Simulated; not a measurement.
The gradient vanishes at this geometry of hydrogen isocyanide (point group C∞v).

```xyz
3

C      1.1131     0.1387    -0.0144
N     -0.0623    -0.0078     0.0008
H     -1.0507    -0.1309     0.0136
```
Charge 0, spin multiplicity 1.

### Question
Is this stationary point a minimum or a saddle point for PBE0/6-31G, restricted? Give the evidence from the Hessian.

### Answer
Minimum. Modes (cm⁻¹): 605, 605, 2075, 3884. Another start of this set ends 0.63 eV lower at this level (C#N; C∞v).
